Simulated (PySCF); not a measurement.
Identify the unknown among the candidates.

All candidates are C4H8O.

- Couplings: largest of the computed one-bond spin–spin couplings (means over like bonds): 13C–1H +186.5, 13C–1H +170.6, 13C–1H +160.0, 13C–1H +147.0 (×2), 13C–1H +133.6 (×3), 13C–13C +87.3, 13C–13C +39.7, 17O–13C +28.4 Hz [B3LYP/pcJ-1, spin–dipole term left out]
- Triplet: lowest triplet excitation (Tamm–Dancoff): 4.51 eV [TDA CAM-B3LYP/def2-SVPD]
- UV, strongest line: among the 8 lowest singlet transitions: S3 at 7.21 eV (172 nm, f = 0.331) [TDDFT CAM-B3LYP/def2-SVPD]
- Dipole: 1.04 D [CAM-B3LYP/def2-SVPD]
- 1H NMR: chemical shifts (computed TMS as zero) by class: 6.77 (1 H), 4.12 (1 H), 4.02 (1 H), 3.71 (2 H), 1.40 (3 H) ppm [GIAO PBE0/pcSseg-1]
- NMR, other nuclei: isotropic shieldings of nuclei other than C and H, by class: 190 (1 O) ppm [GIAO PBE0/pcSseg-1]
- Rotational structure: rotational constants A, B, C: 16.875, 2.790, 2.468 GHz [GFN2-xTB]
- UV, first state: lowest singlet excitation: 6.63 eV (187 nm, f = 0.052) [TDDFT CAM-B3LYP/def2-SVPD]
- Polarisability: 55.3 au [CAM-B3LYP/def2-SVPD]
- 13C NMR: chemical shifts (computed TMS as zero) by class: 160.2 (1 C), 86.7 (1 C), 64.5 (1 C), 17.1 (1 C) ppm [GIAO PBE0/pcSseg-1]

Electronic properties: PySCF, gas phase, density fitting. Levels stand in brackets. Geometry: GFN2-xTB, one conformer, isolated molecule. NMR classes are plain means over equivalent atoms (diastereotopic ones count apart unless rotation or inversion swaps them), as if these changed places fast.

Problem. Which candidate is it?
A. `C[C@@H]1O[C@H]1C`
B. `C=COCC`
C. `CC(C)C=O`

Solution. B. It is `C=COCC`. Numbering: `[CH2:1]=[CH:2][O:3][CH2:4][CH3:5]`. Its formula, C4H8O, gives 1 degree of unsaturation: 0 rings and 1 π bond in the structure found. 4 carbons fall into 4 classes; from least to most shielded: vinylic carbon bearing oxygen [C2] (160.2 ppm), terminal =CH2 carbon [C1] (86.7 ppm), sp3 carbon bound to oxygen [C4] (64.5 ppm), methyl carbon [C5] (17.1 ppm). Hydrogen classes from least to most shielded: 1 H on a vinylic carbon bearing oxygen, C2 (6.77 ppm), 1 H on a terminal =CH2 carbon, C1 (4.12 ppm), 1 H on a terminal =CH2 carbon, C1 (4.02 ppm), 2 H on an sp3 carbon bound to oxygen, C4 (3.71 ppm), 3 H on a methyl carbon, C5 (1.40 ppm). The other shieldings belong to: 190 ppm, ether oxygen [O3]. The couplings run between: +186.5 Hz, vinylic carbon bearing oxygen [C2] and its hydrogen; +170.6 Hz, terminal =CH2 carbon [C1] and its hydrogen; +160.0 Hz, terminal =CH2 carbon [C1] and its hydrogen; +147.0 Hz, sp3 carbon bound to oxygen [C4] and its hydrogen (with 1 like pair); +133.6 Hz, methyl carbon [C5] and its hydrogen (with 2 like pairs); +87.3 Hz, terminal =CH2 carbon [C1] and vinylic carbon bearing oxygen [C2]; +39.7 Hz, sp3 carbon bound to oxygen [C4] and methyl carbon [C5]; +28.4 Hz, ether oxygen [O3] and vinylic carbon bearing oxygen [C2]. The optimised geometry has point group Cs and is an asymmetric top.

The others, at the same levels:
- `C[C@@H]1O[C@H]1C` fails: it has 2 carbon classes against 4; its computed 13C shifts are 52.4 (2 C), 20.1 (2 C) ppm, 1H shifts are 2.27 (2 H), 1.26 (6 H) ppm and rotational constant A is 12.257 GHz (against 16.875 GHz).
- `CC(C)C=O` fails: its computed lowest singlet excitation is 4.30 eV (288 nm, f = 0.000) (against 6.63 eV), lowest triplet excitation (Tamm–Dancoff) is 3.70 eV (against 4.51 eV) and strongest line among the 8 lowest singlet transitions is S7 at 8.44 eV (147 nm, f = 0.080) (against S3 at 7.21 eV).

Each candidate is one conformer, not necessarily the lowest. Dipoles, sizes and rotational constants follow the conformer. The torsions of the flexible species, by atom-mapped SMILES:
- `[CH2:1]=[CH:2][O:3][CH2:4][CH3:5]`: C1–C2–O3–C4 0°, C2–O3–C4–C5 180°
- `[CH3:1][CH:2]([CH3:3])[CH:4]=[O:5]`: C1–C2–C4–O5 122°

Wall time of the runs with 13 atoms in the input: PBE0/pcSseg-1 NMR shielding (2 runs), 11 to 18 s each; TDDFT CAM-B3LYP/def2-SVPD (2 runs), 14 to 25 s each; B3LYP/pcJ-1 indirect spin-spin coupling, 25 s. They ran on one thread (processor not recorded). This isn't a like-for-like benchmark.
